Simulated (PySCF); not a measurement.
**Electric field gradients and quadrupole coupling constants**

Compound: C4H6Cl (charge +1).
Numbering: `[CH2:1]=[CH:2][CH+:3][CH2:4][Cl:5]` (hydrogens: H6, H7 on C1; H8 on C2; H9 on C3; H10, H11 on C4)

Geometry (PBE0-D3(BJ)/def2-SVP, Å), atoms numbered from 1 in this order:
```xyz
11
C4H6Cl angstrom
C      2.1527    0.3576    0.4009
C      0.9097   -0.2019    0.3732
C     -0.2073    0.6125    0.1137
C     -1.5891    0.1244    0.0443
Cl    -1.8441    0.6376    1.7535
H      2.2966    1.4370    0.2796
H      3.0501   -0.2560    0.5310
H      0.7745   -1.2800    0.5052
H     -0.0563    1.6902   -0.0327
H     -2.2638    0.6887   -0.6106
H     -1.7158   -0.9613   -0.0422
```

Field gradients from the PBE0/pcSseg-1 density (PySCF, non-relativistic), principal values in atomic units, ordered |Vxx| ≤ |Vyy| ≤ |Vzz|:

| atom | Vxx | Vyy | Vzz |
| --- | --- | --- | --- |
| Cl5 | -1.3119 | -2.9882 | 4.3002 |

Q: Find the asymmetry η = (Vxx − Vyy)/Vzz and the couplings χ = eQV/h (234.96 MHz × Q in barn × V in au), with Q(35Cl) = −0.0817 b.

A: 
| atom | environment | nucleus | η | χzz (MHz) | χxx (MHz) | χyy (MHz) |
| --- | --- | --- | --- | --- | --- | --- |
| Cl5 | alkyl chlorine | 35Cl | 0.39 | -82.55 | 25.18 | 57.36 |

Q: What is Vzz at Cl5 in SI units (1 au = 9.71736 × 10²¹ V/m²)?

A: 4.3002 au = 41.786 × 10²¹ V/m².

Q: And the gradient at the other heavy atoms, for which no coupling is worked out here?

A: 
```tsv
atom	environment	Vzz (au)	η
C1	carbon bonded to C and 2 H	0.792	0.06
C2	carbon bonded to 2 C and H	0.306	0.45
C3	carbon bonded to 2 C and H	0.887	0.07
C4	sp3 C–Cl carbon	0.522	0.46
```

Q: What couplings would deuterons (Q(2H) = 0.00286 b) have in place of the hydrogens, at this geometry?

A: 
| atom | bonded to | bond length (Å) | Vzz (au) | η | χzz (kHz) |
| --- | --- | --- | --- | --- | --- |
| H6 | C1 | 1.096 | 0.2825 | 0.01 | 190 |
| H7 | C1 | 1.095 | 0.2826 | 0.02 | 190 |
| H8 | C2 | 1.095 | 0.2865 | 0.09 | 192 |
| H9 | C3 | 1.098 | 0.2733 | 0.04 | 184 |
| H10 | C4 | 1.097 | 0.2772 | 0.03 | 186 |
| H11 | C4 | 1.096 | 0.2776 | 0.02 | 187 |

Isolated species at its PBE0-D3(BJ)/def2-SVP geometry (one conformer only). A larger basis could move these couplings by a tenth or more.

The run behind these numbers computed NMR shieldings as well. Time: 7.3 s. Hardware: an Arm Neoverse V2 with one thread (shared host).
